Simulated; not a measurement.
# Rock-salt HfN: cohesive energy by level of theory

No measured value is used here.

```tsv
level (code)	value (eV/atom)	cell (Å³/atom)
LDA	8.79	11.15
PBE	7.50	11.76
revPBE	7.03	11.90
RPBE	6.94	11.96
PBE-D3(BJ)	7.89	11.52
r²SCAN	7.45	11.58
B3LYP (VWN-RPA form)	6.74	11.87
HSE06	7.27	11.55
PBE0	7.24	11.55
r²SCAN0	7.12	11.49
Hartree–Fock	4.20	12.01
```

Free atoms are spin-polarised, in the lowest state found; at levels without +SOC their spin–orbit coupling is left out.  Density-functional levels without +SOC have no spin–orbit coupling, which shifts binding energies of heavy elements. B3LYP (VWN-RPA form), HSE06, PBE0, r²SCAN0, Hartree–Fock: the free atom's electronic state is in doubt. Each level is taken at its own relaxed cell. Cutoffs and k meshes differ between the levels. The program's density-functional and Hartree–Fock values are scalar-relativistic unless marked +SOC, with PAW data made under PBE.

The program is a code for electronic structure.
